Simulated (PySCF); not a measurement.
All of these have the formula C4H11P. Method used: TDDFT CAM-B3LYP/def2-SVPD, vertical, gas phase, core orbitals frozen in the response (PySCF 2.14.0, density-fitted response routines). Geometries: GFN2-xTB; one conformer of each isolated species. Triplets are in the Tamm–Dancoff approximation.

A. `CC(C)(C)P`
B. `CPC(C)C`
C. `C=P(C)(C)C`
D. `CCPCC`

Lowest singlet levels (six at most, fewer where fewer were computed) with oscillator strengths:

1. 195 nm (f 0.036); 188 nm (f 0.104); 167 nm (f 0.096); 163 nm (f 0.067); 160 nm (f 0.058); 154 nm (f 0.010); T1 5.36 eV
2. 197 nm (f 0.039); 193 nm (f 0.103); 167 nm (f 0.113); 165 nm (f 0.011); 155 nm (f 0.000); 155 nm (f 0.118); T1 5.35 eV
3. 191 nm (f 0.049); 174 nm (f 0.043); 171 nm (f 0.180); 153 nm (f 0.024); 150 nm (f 0.019); 149 nm (f 0.000); T1 5.41 eV
4. 258 nm (f 0.078); 222 nm (f 0.001); 208 nm (f 0.075); 200 nm (f 0.091); 196 nm (f 0.001); 195 nm (f 0.021); T1 4.41 eV

Task: Which spectrum belongs to which structure?

Result: 1 = B, 2 = D, 3 = A, 4 = C.
- A: S1 at 6.49 eV, HOMO→LUMO (74%), HOMO→LUMO+1 (21%); Löwdin shares by element: HOMO phosphorus 62%, carbon 19% or more, hydrogen 6% or more; LUMO carbon 34% or more, phosphorus 16% (atoms not listed hold the other 51%); HOMO -8.43 and LUMO 1.12 eV; point group Cs, 1 of its 6 listed states under f = 0.0005.
- B: S1 at 6.36 eV, HOMO→LUMO (83%); Löwdin shares by element: HOMO phosphorus 62%, carbon 23% or more, hydrogen 6% or more; LUMO carbon 28% or more, phosphorus 13%, hydrogen 9% or more (atoms not listed hold the other 50%); HOMO -8.08 and LUMO 1.25 eV.
- C: S1 at 4.80 eV, HOMO→LUMO (87%), HOMO→LUMO+3 (9%); Löwdin shares by element: HOMO carbon 55% or more, phosphorus 17%, hydrogen 15% or more; LUMO carbon 41% or more, hydrogen 9% or more (atoms not listed hold the other 50%); HOMO -6.41 and LUMO 1.01 eV; point group Cs.
- D: S1 at 6.31 eV, HOMO→LUMO (85%), HOMO→LUMO+3 (11%); Löwdin shares by element: HOMO phosphorus 62%, carbon 22% or more, hydrogen 7% or more; LUMO carbon 24% or more, phosphorus 16%, hydrogen 9% or more (atoms not listed hold the other 50%); HOMO -8.06 and LUMO 1.29 eV; point group Cs, 1 of its 6 listed states under f = 0.0005.
A and B have S1 within 0.14 eV of each other; their strongest listed levels stand at 7.23 eV (f 0.180) and 6.60 eV (f 0.104).
B and D have S1 within 0.05 eV of each other; their strongest listed levels stand at 6.60 eV (f 0.104) and 8.01 eV (f 0.118).

Cost: 4 timed runs behind this (TDDFT CAM-B3LYP/def2-SVPD; inputs of 16 atoms) needed 30 to 64 s of wall time each, on one thread (processor not recorded).
